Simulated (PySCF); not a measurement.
Input for PySCF: R-BP86/6-31G* on HF, a point of a bond scan (R = 1.109 Å).

```python
from pyscf import gto, scf, dft, mp
from pyscf.data.elements import chemcore

mol = gto.M(
    atom='''
    F    -0.00000000   -0.00000000   -0.09245145
    H     0.00000000    0.00000000    1.01696595
    ''',
    basis='6-31g*',
    cart=True,
    charge=0, spin=0, verbose=3, max_memory=1800)
mf = dft.RKS(mol, xc='b88,p86')
mf.conv_tol = 1e-8
mf.max_cycle = 100
mf.kernel()
if not mf.converged:
    mf = mf.newton().run(mf.mo_coeff, mf.mo_occ)
```

Output:

```
converged SCF energy = -100.399738820661
```

The calculation finished and met its thresholds.

Cost: about 0.3 core-seconds (a rough figure).
